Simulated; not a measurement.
Energy landscape of H2Si, triplet (an excited state: the ground state is a singlet): symmetric bend, bond length relaxed. Scanned: H-Si-H angle. Other coordinates (Si-H bond length) were minimised at PBE0/def2-TZVP.

The free coordinates were minimised at PBE0/def2-TZVP in PySCF; the energy column is full CI/def2-TZVP, frozen core (unnamed code), in kJ/mol.

```json
[
 {"a / °": "171.83", "Si-H bond length / Å": "1.464", "E": "93.5"},
 {"a / °": "163.82", "Si-H bond length / Å": "1.471", "E": "74.8"},
 {"a / °": "154.91", "Si-H bond length / Å": "1.478", "E": "51.5"},
 {"a / °": "149.69", "Si-H bond length / Å": "1.480", "E": "38.8"},
 {"a / °": "141.39", "Si-H bond length / Å": "1.482", "E": "21.7"},
 {"a / °": "130.80", "Si-H bond length / Å": "1.484", "E": "6.4"},
 {"a / °": "123.31", "Si-H bond length / Å": "1.485", "E": "0.9"},
 {"a / °": "117", "Si-H bond length / Å": "1.486", "E": "0.0"},
 {"a / °": "107.94", "Si-H bond length / Å": "1.489", "E": "5.1"},
 {"a / °": "98.18", "Si-H bond length / Å": "1.494", "E": "19.9"},
 {"a / °": "91.89", "Si-H bond length / Å": "1.498", "E": "35.1"},
 {"a / °": "82.58", "Si-H bond length / Å": "1.505", "E": "66.5"},
 {"a / °": "76.43", "Si-H bond length / Å": "1.511", "E": "93.9"},
 {"a / °": "68.78", "Si-H bond length / Å": "1.518", "E": "135.7"}
]
```

The scan ran from 180.0 to 60.0; beyond the range shown the relaxed coordinates jump or full CI changes its symmetry label.
